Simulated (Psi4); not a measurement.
# UCAM-B3LYP/def2-TZVPP run of AlH2O (SMILES [O][AlH2])

What is the vertical ionisation energy of AlH2O at UCAM-B3LYP/def2-TZVPP? 

The results are computed with Psi4 1.11.

### Step 1. The system as given

AlH2O: 4 atoms, total charge 0, spin state doublet. As SMILES, `[O][AlH2]`. The coordinates come from a PBE0-D4/def2-TZVP relaxation.

Bond lengths: O1–Al2 1.727 Å, Al2–H3 1.578 Å, Al2–H4 1.578 Å. Angles: O1–Al2–H3 115.8°, O1–Al2–H4 115.8°, H3–Al2–H4 128.3°.

### Step 2. Energy and gradient at UCAM-B3LYP/def2-TZVPP

The input, input.inp:

```
memory 1600 MB

molecule m {
  0 2
  O      0.062600    -0.856300     1.401400
  Al     0.011300     0.029900    -0.080400
  H     -1.149600    -0.360800    -1.076000
  H      1.131100     1.126800    -0.265300
  symmetry c1
}

set globals {
  basis                def2-TZVPP
  reference            uks
  puream               true
  e_convergence        1e-09
  d_convergence        1e-08
  scf_type             pk
  dft_radial_points    99
  dft_spherical_points 590
  maxiter              200
}

e_tot, wfn = gradient("cam-b3lyp", return_wfn=True)
oeprop(wfn, "LOWDIN_CHARGES", "MAYER_INDICES", "WIBERG_LOWDIN_INDICES")
print_variables()
```

Started as:

```sh
$ psi4 -n 1 input.inp input.out
```

input.out (excerpt; [...] marks lines left out):

```text
[...]
  Running in c1 symmetry.
[...]
  Nuclear repulsion =   43.785130971524083
[...]
  Multiplicity = 2
[...]
  Nalpha       = 12
  Nbeta        = 11
[...]
    Number of basis functions: 101
[...]
   @UKS iter   1:  -318.35700716914789   -4.02951e-01   9.36290e-03 DIIS/ADIIS
[...]
   @UKS iter  14:  -318.82413888642242   -5.89466e-11   8.36000e-09 DIIS
[...]
   @S^2 Observed:                7.542118563E-01
[...]
    Orbital Energies [Eh]
    ---------------------
    Alpha Occupied:
       1A    -56.107851     2A    -19.245004     3A     -4.220560
       4A     -2.777693     5A     -2.771217     6A     -2.769571
       7A     -1.042592     8A     -0.506121     9A     -0.484578
      10A     -0.425802    11A     -0.417139    12A     -0.383651
    Alpha Virtual:
      13A     -0.015225    14A      0.043670    15A      0.060522
      16A      0.121906    17A      0.150343    18A      0.177210
      19A      0.215169    20A      0.218241    21A      0.233921
      22A      0.257530    23A      0.292782    24A      0.330325
      25A      0.379713    26A      0.450702    27A      0.491200
[...]
  @UKS Final Energy:  -318.82413888642242
   => Energetics <=
    Nuclear Repulsion Energy =             43.7851309715240831
    One-Electron Energy =                -529.0957731787780176
    Two-Electron Energy =                 187.4465485286647493
    DFT Exchange-Correlation Energy =     -20.9600452078332111
    Empirical Dispersion Energy =           0.0000000000000000
    VV10 Nonlocal Energy =                  0.0000000000000000
    Total Energy =                       -318.8241388864223609
[...]
 Multipole Moments:
 ------------------------------------------------------------------------------------
     Multipole            Electronic (a.u.)      Nuclear  (a.u.)        Total (a.u.)
 ------------------------------------------------------------------------------------
 L = 1.  Multiply by 2.5417464519 to convert [e a0] to [Debye]
 Dipole X            :          0.0347051           -0.0547747           -0.0200696
 Dipole Y            :         -0.5937717            0.9427464            0.3489747
 Dipole Z            :          0.9923563           -1.5760525           -0.5836961
 Magnitude           :                                                    0.6803582
[...]
  -Total Gradient:
     Atom            X                  Y                   Z
    ------   -----------------  -----------------  -----------------
       1        0.000041913949    -0.000747848706     0.001254126729
       2        0.000061173038    -0.000731652195     0.001228669507
       3       -0.002357252251    -0.000761158965    -0.002065765461
       4        0.002254062684     0.002242463064    -0.000420048858
[...]
```

Wall time 35 s (1 thread of Intel Xeon Platinum 8375C at 2.90GHz (Ice Lake), shared host); peak memory 0.79 GiB.

### Step 3. The singlet cation, same level

The input, input.in:

```
memory 1.6 GB

molecule {
  1 1
  O      0.11829686    -1.61817248     2.64826219
  Al     0.02135391     0.05650281    -0.15193398
  H     -2.17242915    -0.68181319    -2.03334531
  H      2.13746922     2.12934340    -0.50134434
  units bohr
  symmetry c1
}

set basis def2-TZVPP
set reference rks
set puream true
set e_convergence 1e-09
set d_convergence 1e-08
set scf_type pk
set dft_radial_points 99
set dft_spherical_points 590

gradient("cam-b3lyp")
```

Started as:

```sh
$ psi4 -i input.in -o input.out -n 1
```

input.out (excerpt; [...] marks lines left out):

```text
[...]
  Running in c1 symmetry.
[...]
  Nuclear repulsion =   43.785131009118416
[...]
  Multiplicity = 1
[...]
  Nalpha       = 11
  Nbeta        = 11
[...]
    Number of basis functions: 101
[...]
   @RKS iter   1:  -317.84576184826682    1.08294e-01   9.19675e-03 ADIIS/DIIS
[...]
   @RKS iter  13:  -318.35551326464514   -9.66338e-13   7.22212e-10 DIIS
[...]
    Orbital Energies [Eh]
    ---------------------
    Doubly Occupied:
       1A    -56.397677     2A    -19.575027     3A     -4.509864
       4A     -3.065692     5A     -3.060688     6A     -3.059828
       7A     -1.310180     8A     -0.781246     9A     -0.702774
      10A     -0.699367    11A     -0.674578
[...]
  @RKS Final Energy:  -318.35551326464514
   => Energetics <=
    Nuclear Repulsion Energy =             43.7851310091184160
    One-Electron Energy =                -522.3092292745385521
    Two-Electron Energy =                 180.8874107152628028
    DFT Exchange-Correlation Energy =     -20.7188257144878243
    Empirical Dispersion Energy =           0.0000000000000000
    VV10 Nonlocal Energy =                  0.0000000000000000
    Total Energy =                       -318.3555132646451966
[...]
 Multipole Moments:
 ------------------------------------------------------------------------------------
     Multipole            Electronic (a.u.)      Nuclear  (a.u.)        Total (a.u.)
 ------------------------------------------------------------------------------------
 L = 1.  Multiply by 2.5417464519 to convert [e a0] to [Debye]
 Dipole X            :          0.0092094           -0.0547747           -0.0455653
 Dipole Y            :         -0.1559598            0.9427464            0.7867866
 Dipole Z            :          0.2602997           -1.5760525           -1.3157527
 Magnitude           :                                                    1.5337257
[...]
  -Total Gradient:
     Atom            X                  Y                   Z
    ------   -----------------  -----------------  -----------------
       1        0.000405395786    -0.006981998877     0.011676598694
       2       -0.000296347932     0.005302240375    -0.008854006321
       3        0.008109852540     0.006168335788     0.001485736207
       4       -0.008219007272    -0.004486700116    -0.004311470912
[...]
```

It took 24 s on 1 thread of Intel Xeon Platinum 8375C at 2.90GHz (Ice Lake), shared host; peak memory 0.79 GiB.

### Step 4. Results

Level: UCAM-B3LYP/def2-TZVPP.

| quantity | value |
| --- | --- |
| doublet AlH2O: total energy | -318.82414 Eh |
| doublet AlH2O: dipole moment | 1.73 D |
| doublet AlH2O: HOMO energy (highest over α and β) | -10.44 eV |
| doublet AlH2O: LUMO energy (lowest over α and β) | -3.13 eV |
| doublet AlH2O: ⟨S²⟩ | 0.754 |
| doublet AlH2O: largest force on an atom | 0.166 eV/Å |
| singlet cation: total energy | -318.35551 Eh |
| singlet cation: HOMO energy | -18.36 eV |
| singlet cation: LUMO energy | -13.44 eV |
| singlet cation: HOMO–LUMO gap | 4.92 eV |
| singlet cation: largest force on an atom | 0.700 eV/Å |
| vertical ionisation energy (to the singlet cation) | 12.752 eV |

**Reading.** The vertical ionisation energy comes to 12.75 eV (1230 kJ/mol). Only the singlet of the ionised species was computed; a triplet could lie lower.
